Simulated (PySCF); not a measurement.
**The electron affinity along the alkali metals**

All values are computed (PySCF 2.14, energy differences of UHF-based or UKS calculations, no spin-orbit coupling). Values in eV. The last column holds reference values (measured affinities from photodetachment; the arrow runs from anion to atom). Unmarked ones compare directly (S terms, centres of terms, or small fine structure); those marked * lie between the lowest fine-structure levels and include a spin-orbit shift.

| element | configurations | UHF | LDA | SCS-MP2 (valence and next inner shell) | CCSD (valence) | FCI (valence) | CCSD (valence and next inner shell) | reference |
| --- | --- | --- | --- | --- | --- | --- | --- | --- |
| Li (aug-cc-pCVTZ-DK, spin-free X2C) | [He] 2s2 → [He] 2s1 | -0.124 | 0.588 | 0.448 | 0.615 | 0.615 | 0.607 | 0.618 |
| K (aug-cc-pwCVTZ-X2C, spin-free X2C) | [Ar] 4s2 → [Ar] 4s1 | -0.088 | 0.573 | 0.404 | 0.491 | 0.491 | 0.458 | 0.501 |
| Rb (aug-cc-pwCVTZ-X2C, spin-free X2C) | [Kr] 5s2 → [Kr] 5s1 | -0.076 | 0.580 | 0.401 | 0.467 | 0.467 | 0.440 | 0.486 |
| Cs (aug-cc-pwCVTZ-X2C, spin-free X2C) | [Xe] 6s2 → [Xe] 6s1 | -0.067 | 0.569 | 0.394 | 0.445 | 0.445 | 0.420 | 0.472 |
| Fr (aug-cc-pwCVTZ-X2C, spin-free X2C) | [Rn] 7s2 → [Rn] 7s1 | -0.060 | n/a | 0.410 | 0.421 | 0.421 | 0.423 | n/a |

Question: Which of these methods has the smallest mean absolute error against the measured values here?

Answer: CCSD (valence), with 0.015 eV.

```csv
method,elements,mean error (eV),mean absolute error (eV),largest error (eV)
UHF,4,-0.608,0.608,-0.742
LDA,4,0.058,0.073,0.097
SCS-MP2 (valence and next inner shell),4,-0.107,0.107,-0.170
CCSD (valence),4,-0.015,0.015,-0.027
FCI (valence),4,-0.015,0.015,-0.027
CCSD (valence and next inner shell),4,-0.038,0.038,-0.052
```

The highest occupied level of the anion is positive for Li⁻ at LDA; K⁻ at LDA; Rb⁻ at LDA; Cs⁻ at LDA, so there the basis helps to hold the electron.

Errors include the incompleteness of the basis and the frozen core.

"Valence" correlates the outer s and p shells and, in groups 3 to 12 and the f block, the outer d or f shell, open or full, or the next shell where the ion has no valence electron left; the wider scheme adds the next inner shell.
